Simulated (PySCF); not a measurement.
Gas-phase reaction: 2 HCN + 2 CH₃ → N₂ + C₄H₈ (1-butene)

Method: PySCF energies plus ideal-gas RRHO corrections (1 bar). 'Table' is the NASA 1993 thermochemical table (part measured, part estimated). S°(298 K) at PBE0/def2-TZVP differs from the NASA 1993 table for C₄H₈ (1-butene) (-15 J/mol/K); whether the harmonic model or the table's entry is off was not settled. † marks an energy on the PBE0/def2-TZVP geometry and frequencies; other levels use their own. MP2 and CCSD(T) freeze the core. 6-31G* has spherical d functions here. Open shells (unrestricted): CH₃ (multiplicity 2); the rest are closed-shell singlets. B3LYP is the form with VWN-RPA correlation. MP2 isn't extrapolated to the basis-set limit; its ΔH°(298 K) is -556.6 kJ in def2-SVP and -552.9 kJ in def2-TZVPP. CCSD(T) isn't extrapolated to the basis-set limit. The harmonic model lacks anharmonicity and excited electronic states, which grow with temperature; levels with a mode under 35 cm⁻¹ are left out. Internal rotation in C₄H₈ (1-butene) is treated as a harmonic vibration of one conformer, which makes the entropy rough.

| level | ΔH°(298 K), kJ | minus table | ΔG°(800 K), kJ |
|---|---|---|---|
| table | -564.3 | - | -324.4 |
| B3LYP/6-31G* | -543.1 | 21.2 | -289.2 |
| CCSD(T)/def2-SVP† | -551.0 | 13.3 | -298.6 |
| HF/6-31G* | -425.5 | 138.8 | -165.9 |
| M06-2X/def2-TZVP† | -561.5 | 2.8 | -309.1 |
| MP2/def2-TZVPP† | -552.9 | 11.4 | -300.5 |
| PBE/def2-SVP | -587.6 | -23.3 | -334.1 |
| PBE/def2-TZVP† | -555.2 | 9.1 | -302.8 |
| PBE0/def2-SVP† | -591.5 | -27.2 | -339.1 |
| PBE0/def2-TZVP | -565.1 | -0.8 | -312.7 |
| ωB97M-V/def2-TZVP† | -563.3 | 1.0 | -310.9 |
| ωB97X-V/def2-TZVP† | -577.5 | -13.2 | -325.1 |
